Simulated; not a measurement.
Program: an electronic-structure code.

Input:

```yaml
crystal:
  periodic: [false, false, false]
  atoms:
    - { symbol: C, position_ang: [0.003092, -0.315833, -0.752365] }
    - { symbol: O, position_ang: [0.279854, -0.983843, 0.560041] }
    - { symbol: Al, position_ang: [-0.062684, 0.689695, 0.824809] }
    - { symbol: H, position_ang: [-0.907122, -0.80154, -1.305839] }
    - { symbol: H, position_ang: [0.85088, -0.392435, -1.466868] }
    - { symbol: H, position_ang: [-0.228261, 1.864063, 1.862019] }
magnetization:
  spin_polarized: true
  initial_magnetization: 1
basis:
  gaussian: { orbitals: def2-SVP }
hamiltonian:
  xc: r2scan
  dispersion: d4
md:
  timestep: 0.5
  n_steps: 25
  ensemble: nve_milne
  temperature: 1000.0
  initial_velocities: maxwell_boltzmann
  seed: 272978
  masses: [{ species: H, mass: 3.016 }]
```

Run as:

```bash
$ dft run input.yaml --threads 1 --pin off --max-ram 2048MiB --backend cpu --events-out ev --progress --plain --runs-dir out
```

Problem. What does the program answer?

Solution. The program refused the input.

```
Error: a molecule whose nuclei and cores have a total charge of 30 cannot have a net charge of 0 together with 1 unpaired electrons
```

The r2SCAN-D4/def2-SVP dynamics run behind this (6 atoms in its input) lasted 0.03 s of wall time on one thread of Arm Neoverse V1. The host was shared, so the time is rough. The program was a development build.
